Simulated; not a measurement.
**Two structures, one formula**

Two relaxed structures of C4H5 (charge -1), closed shell (PBE0-D4/def2-TZVPD; forces vanish, vibrations not checked).

A:

C1  (-0.224, 1.265, -0.873)
C2  (0.027, 0.322, 0.069)
C3  (0.658, -0.223, 1.158)
C4  (-0.288, -1.100, 0.373)
H5  (-1.008, 1.122, -1.612)
H6  (0.307, 2.215, -0.886)
H7  (1.719, -0.374, 1.333)
H8  (-1.245, -1.399, 0.821)
H9  (0.053, -1.828, -0.383)
(Å)

B:

```xyz
9
angstrom
C -0.1904 1.3841 -0.6635
C 0.0430 0.2562 0.0053
C 0.8517 -0.3993 1.0462
C -0.2381 -1.1778 0.2953
H -1.0148 1.1960 -1.3884
H 0.6701 -0.1769 2.1000
H 1.8898 -0.6704 0.8417
H -1.1303 -1.4594 0.8582
H 0.0894 -1.9531 -0.4004
```

Basis: def2-TZVPPD; cores frozen in the correlated methods. B3LYP uses VWN-RPA correlation.

Q: Which structure is lower at CCSD(T), and by how much? (To be estimated.)

A: Computed: A, by 11.04 kcal/mol (electronic energy, against the other). By their contacts, A is C₄H₅ ([CH2][C]1[CH][CH2]1), total charge -1 and B is C₄H₅ ([CH][C]1[CH2][CH2]1), total charge -1.

All methods give the same order:

| method | E(B) − E(A) (kcal/mol) |
| --- | --- |
| PBE-D4 | 14.94 |
| r2SCAN-D4 | 14.71 |
| PBE0-D4 | 14.34 |
| B3LYP-D4 | 13.84 |
| wB97M-V | 11.91 |
| HF | 9.64 |
| MP2 | 13.32 |
| CCSD | 10.58 |
| CCSD(T) | 11.04 |

No T1 diagnostic of these runs exceeds 0.015.

Labels in which every atom is bracketed show which atoms are joined, not bond orders.

For scale, one of the runs: CCSD(T)/def2-TZVPPD, 233 basis functions, launched by `dft run in.yaml --threads 2 --pin off --events-out ev --progress --plain --max-ram 4352MiB`. Time: 7.9 min of wall clock on 2 CPU threads of an Arm Neoverse V2; the host was shared. Peak host memory: 1.8 GiB.
